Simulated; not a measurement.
Species: As, charge 0, quartet.

Total energies in hartree. UHF or UKS for unpaired electrons; spin-orbit terms are left out. Cores are frozen in correlated methods (noble-gas shells, and filled d and f shells in the p block). No relativity.

```tsv
species	HF/aug-cc-pVTZ	CCSD(T)/aug-cc-pVTZ	HF/aug-cc-pVQZ	CCSD(T)/aug-cc-pVQZ	CCSDT(Q)/aug-cc-pVQZ
1: As (quartet)	-2234.23721	-2234.32687	-2234.23957	-2234.33265	-2234.33330
2: As- (triplet)	-2234.22823	-2234.35064	-2234.23066	-2234.35919	-2234.36031
```

Task: Work out the electron affinity (As- (triplet) against As (quartet)) in eV: take Hartree-Fock from aug-cc-pVQZ, extrapolate the CCSD(T) correlation energy as X^-3 (X = 3, 4), and add CCSDT(Q) - CCSD(T) in aug-cc-pVQZ. 1 hartree = 27.211 eV.

Result: 
Species 1: correlation (64·(-0.09308) - 27·(-0.08966))/37 = -0.09558; step -0.00065; E1 = -2234.23957 + (-0.09558) + (-0.00065) = -2234.33580
Species 2: correlation (64·(-0.12853) - 27·(-0.12241))/37 = -0.13300; step -0.00112; E2 = -2234.23066 + (-0.13300) + (-0.00112) = -2234.36478
+1·E1 -1·E2 = 0.02898 hartree = 0.79 eV. Measured: 0.80 eV (pymatgen's periodic table). The composite differs from it by -0.02 eV; core, relativistic and spin-orbit terms are not in it.
